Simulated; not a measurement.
**Molecular dynamics of FH2SSi**

Input:

```yaml
crystal:
  periodic: [false, false, false]
  atoms:
    - { symbol: F, position_ang: [-0.426182, -0.181859, 1.71866] }
    - { symbol: Si, position_ang: [0.052941, -0.279319, 0.173527] }
    - { symbol: S, position_ang: [-0.521646, 1.221723, -1.129571] }
    - { symbol: H, position_ang: [-0.030776, -1.708706, -0.224341] }
    - { symbol: H, position_ang: [0.975563, 0.874562, -0.579675] }
magnetization:
  spin_polarized: true
  initial_magnetization: 1
basis:
  gaussian: { orbitals: def2-SVP }
hamiltonian:
  xc: pbe0
  dispersion: d4
md:
  timestep: 0.5
  n_steps: 200
  ensemble: nve
  temperature: 300.0
  initial_velocities: maxwell_boltzmann
  seed: 12152
```

Launched with:

```bash
$ dft run input.yaml --threads 1 --pin off --max-ram 2048MiB --backend cpu --events-out ev --progress --plain --runs-dir out
```

It starts at the highest image of a converged band, a first-order saddle point between two minima.

Output, in part (step lines, the closing report, with atoms numbered from 0):

```
md step     0: t =     0.00 fs  T =   300.0 K  F+E_penalty+E_count = -21444.53961581 eV  E_kin = 0.116334 eV  conserved = -21444.42328181 eV  (29 SCF iters)
md step     1: t =     0.50 fs  T =   296.8 K  F+E_penalty+E_count = -21444.53835751 eV  E_kin = 0.115085 eV  conserved = -21444.42327287 eV  (28 SCF iters)
md step     2: t =     1.00 fs  T =   287.9 K  F+E_penalty+E_count = -21444.53490090 eV  E_kin = 0.111653 eV  conserved = -21444.42324803 eV  (28 SCF iters)
md step     3: t =     1.50 fs  T =   274.5 K  F+E_penalty+E_count = -21444.52963892 eV  E_kin = 0.106429 eV  conserved = -21444.42321039 eV  (28 SCF iters)
md step     4: t =     2.00 fs  T =   257.9 K  F+E_penalty+E_count = -21444.52316461 eV  E_kin = 0.099999 eV  conserved = -21444.42316575 eV  (28 SCF iters)
md step     5: t =     2.50 fs  T =   240.0 K  F+E_penalty+E_count = -21444.51618136 eV  E_kin = 0.093060 eV  conserved = -21444.42312119 eV  (28 SCF iters)
md step     6: t =     3.00 fs  T =   222.6 K  F+E_penalty+E_count = -21444.50939039 eV  E_kin = 0.086307 eV  conserved = -21444.42308382 eV  (28 SCF iters)
md step     7: t =     3.50 fs  T =   207.1 K  F+E_penalty+E_count = -21444.50337686 eV  E_kin = 0.080317 eV  conserved = -21444.42305985 eV  (28 SCF iters)
[... lines left out ...]
Total energy: -21445.20809894 eV, -788.0968615518 hartree
Atom 0 at    -0.422332    -0.050730     1.668919 Å, force    -0.209222    -0.027970     0.541913 eV/Å
Atom 1 at     0.090378    -0.407788     0.181342 Å, force    -0.774445    -0.612390    -1.226060 eV/Å
Atom 2 at    -0.481172     1.206657    -1.112559 Å, force    -0.251475     1.922171     1.419981 eV/Å
Atom 3 at    -0.811820    -1.510624    -0.519757 Å, force     0.803947     0.455750     0.760407 eV/Å
Atom 4 at    -0.646304     2.263616    -0.105578 Å, force     0.431196    -1.737560    -1.496241 eV/Å
Dipole moment:     0.100634     0.026174     0.021918 e Å
```

The steps, from the saved trajectory:

| time (fs) | T (K) | potential energy less start (eV) | conserved less start (meV/atom) |
| --- | --- | --- | --- |
| 0.0 | 300 | 0.000 | 0.00 |
| 3.0 | 223 | 0.030 | 0.04 |
| 6.0 | 172 | 0.050 | 0.03 |
| 9.0 | 128 | 0.067 | 0.03 |
| 12.0 | 57 | 0.094 | 0.04 |
| 15.0 | 41 | 0.100 | 0.03 |
| 18.0 | 85 | 0.084 | 0.05 |
| 21.0 | 283 | 0.007 | 0.06 |
| 24.0 | 761 | -0.178 | 0.08 |
| 27.0 | 1475 | -0.456 | -0.07 |
| 30.0 | 2247 | -0.756 | -0.23 |
| 33.0 | 2167 | -0.724 | -0.11 |
| 36.0 | 1732 | -0.555 | 0.05 |
| 39.0 | 1977 | -0.652 | -0.38 |
| 42.0 | 1105 | -0.311 | 0.32 |
| 45.0 | 1207 | -0.353 | -0.29 |
| 48.0 | 705 | -0.156 | 0.13 |
| 51.0 | 1049 | -0.291 | -0.15 |
| 54.0 | 1050 | -0.290 | 0.17 |
| 57.0 | 1485 | -0.461 | -0.30 |
| 60.0 | 1279 | -0.379 | 0.10 |
| 63.0 | 1930 | -0.632 | -0.06 |
| 66.0 | 2450 | -0.835 | -0.28 |
| 69.0 | 2348 | -0.795 | -0.23 |
| 72.0 | 1883 | -0.614 | -0.04 |
| 75.0 | 1386 | -0.421 | 0.05 |
| 78.0 | 1294 | -0.387 | -0.36 |
| 81.0 | 608 | -0.119 | 0.14 |
| 84.0 | 716 | -0.162 | -0.13 |
| 87.0 | 537 | -0.091 | 0.16 |
| 90.0 | 1430 | -0.440 | -0.33 |
| 93.0 | 1653 | -0.524 | 0.26 |
| 96.0 | 2550 | -0.874 | -0.38 |
| 99.0 | 2098 | -0.697 | 0.04 |

All steps were run. The conserved energy stayed within 0.45 meV per atom of its start (net change 0.0074 meV per atom), so the integration is sound. The system heated up, since it started high on the potential surface and ran downhill. A run of 0.1 ps of so small a system gives no equilibrium averages.

The step under study would form S3–H5 and break Si2–H5. These pairs go: S3–H5 1.63 → 1.47 Å, Si2–H5 1.66 → 2.79 Å. In the last frame they stand as after the step (other bonds may differ from the relaxed reactants and products). It ends as one piece, FH2SSi. Pairs count as bonded within 1.25 times the sum of covalent radii (0.12 Å more for H–H).

Last frame:

```xyz
5
Properties=species:S:1:pos:R:3
F -0.422 -0.051 1.669
Si 0.090 -0.408 0.181
S -0.481 1.207 -1.113
H -0.812 -1.511 -0.520
H -0.646 2.264 -0.106
```

Run time: 13 min on 1 thread of Arm Neoverse N1, with other jobs on the host, peak memory 0.14 GiB.
